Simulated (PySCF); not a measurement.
## Telling isomers of C₄H₈O₂ apart by NMR

[PySCF 2.14: couplings computed with B3LYP/pcJ-1 (spin–dipole term left out of most H,H and C,H couplings); structure optimised with GFN2-xTB; σ from GIAO-PBE0/pcSseg-1; gas phase; non-relativistic; one computed conformer; rapidly exchanging positions averaged]

Scale: ¹H (σref 31.72), ¹³C (σref 186.93) vs TMS (reference shieldings calculated alike). Multiplet labels drop J under 1 Hz and among equivalent protons, and merge close values. Unscaled 3J(H,H) run several per cent high. Where no couplings were computed, multiplicities follow the n + 1 count of equivalent neighbours, and m marks all less simple cases (inequivalent or close neighbours, rings, F or P nearby). Shifts are as computed. Against solution values, carbons near 30 ppm lie about +3 ppm off and those near 130 ppm about +5 ppm. Of 1211 compounds with measured shifts, 218 miss one by over three times the rms of a fit or turn the order of signals round; such compounds aren't used in these exercises.

(1) Tabulate the signals of `CCC(=O)OC`, `CCOCC=O` and their relative energies.

(2) What is the quickest way to tell CCC(=O)OC from CCOCC=O?

Results:

(1) 
```json
{"SMILES": "CCC(=O)OC", "carbon types": "1×C 1×CH2 2×CH3", "δC": "181.2, 53.6, 30.3, 10.6", "δH": "3.85 (s, 3H), 2.34 (q, 2H), 1.12 (t, 3H)", "E rel. (kcal/mol)": "0.0"}
{"SMILES": "CCOCC=O", "carbon types": "1×CH 2×CH2 1×CH3", "δC": "214.7, 80.7, 71.6, 18.0", "δH": "10.28 (t, 1H), 4.01 (d, 2H), 3.58 (q, 2H), 1.40 (t, 3H)", "E rel. (kcal/mol)": "29.5"}
```

Energies are electronic energies at PBE0/pcSseg-1 on these geometries, without zero-point or thermal terms, each for the one conformer computed, which needn't be the lowest.

(2) Both give the same number of carbon signals, but DEPT or the intensities differ. The first has an ester carbonyl carbon (C) at 181.2 ppm, the second an aldehyde carbonyl carbon (CH) at 214.7 ppm. In the proton spectra the most deshielded non-exchanging signals are 3.85 (s, 3H) and 10.28 (t, 1H).

Wall-clock times with 14 atoms in the input: PBE0/pcSseg-1 NMR shielding (2 runs), 18 to 29 s each; B3LYP/pcJ-1 indirect spin-spin coupling, 28 s. They ran on one thread of Intel Xeon at 2.7 GHz (where recorded). This isn't a like-for-like benchmark. Some hosts were shared, so the times are rough.
